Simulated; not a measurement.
## Cost against result

Saddle point of C₃H₇Cl, singlet (C₃H₇Cl (CC(C)Cl) → C₃H₆ (C=CC) + HCl; bonds formed: Cl1–H8; bonds broken: Cl1–C2, C5–H8), PBE0-D4/def2-TZVP structure:

| atom | x (Å) | y (Å) | z (Å) |
| --- | --- | --- | --- |
| Cl1 | 0.0301 | -2.4525 | -0.0568 |
| C2 | 0.0346 | 0.1310 | -0.5018 |
| H3 | 0.0082 | -0.1513 | -1.5489 |
| C4 | -1.2369 | 0.4807 | 0.1422 |
| C5 | 1.2747 | 0.2173 | 0.1361 |
| H6 | 2.1689 | 0.2679 | -0.4757 |
| H7 | 1.3154 | 0.6833 | 1.1155 |
| H8 | 1.0717 | -1.0010 | 0.3024 |
| H9 | -2.0664 | -0.1101 | -0.2384 |
| H10 | -1.4240 | 1.5382 | -0.1016 |
| H11 | -1.1762 | 0.3964 | 1.2270 |

Barriers are electronic and count from the start structure reached by relaxing down the imaginary mode.

Computed with an electronic-structure code (basis: as named in each row); correlated methods freeze the cores. B3LYP uses VWN-RPA correlation. Extrapolation: Hartree–Fock as exp(−7.88 √X), correlation as X^−2.97.

Times are rough, for one single point on 4 threads of a shared host (Oxide Virtual Turin-like).

The estimate by CCSD(T) at an estimated basis limit (MP2 extrapolated from triple and quadruple zeta, plus CCSD(T) − MP2 in triple zeta) is 57.19 kcal/mol.

| method | basis | time (s) | barrier (kcal/mol) | method less estimate |
| --- | --- | --- | --- | --- |
| HF | STO-3G | under 1 | 109.33 | 52.13 |
| PBE-D4 | STO-3G | under 1 | 75.46 | 18.26 |
| SPW92 | def2-SVP | under 1 | 49.81 | -7.39 |
| B3LYP-D4 | 6-31G | under 1 | 46.16 | -11.03 |
| PBE-D4 | def2-SVP | under 1 | 49.16 | -8.03 |
| PBE0-D4 | def2-SVP | under 1 | 55.23 | -1.97 |
| SPW92 | def2-TZVPP | 1 | 48.11 | -9.08 |
| PBE-D4 | def2-TZVPP | 2 | 47.97 | -9.22 |
| BLYP-D4 | def2-TZVPP | 2 | 45.79 | -11.40 |
| wB97M-V | def2-SVP | 2 | 58.16 | 0.97 |
| B3LYP-D4 | def2-TZVPP | 2 | 50.72 | -6.47 |
| BHLYP-D4 | def2-TZVPP | 2 | 56.08 | -1.12 |
| PBE0-D4 | def2-TZVPP | 2 | 53.80 | -3.39 |
| r2SCAN-D4 | def2-TZVPP | 2 | 50.06 | -7.13 |
| CAM-B3LYP-D4 | def2-TZVPP | 2 | 54.62 | -2.58 |
| r2SCAN0-D4 | def2-TZVPP | 3 | 54.46 | -2.73 |
| CCSD(T) | def2-SVP | 3 | 64.43 | 7.23 |
| RPA on PBE | def2-TZVPP | 3 | 58.43 | 1.23 |
| PBE-QIDH | def2-TZVPP | 4 | 58.90 | 1.71 |
| B97M-V | def2-TZVPP | 4 | 51.54 | -5.65 |
| B2PLYP | def2-TZVPP | 4 | 54.33 | -2.87 |
| wB97X-V | def2-TZVPP | 4 | 57.89 | 0.70 |
| wB97M-V | def2-TZVPP | 4 | 55.66 | -1.53 |
| MP2 | def2-QZVPP | 13 | 59.91 | 2.71 |
| CCSD(T) | def2-TZVPP | 43 | 59.12 | 1.93 |

All methods are single points on the PBE0-D4 structures.

No T1 diagnostic of these runs exceeds 0.023.
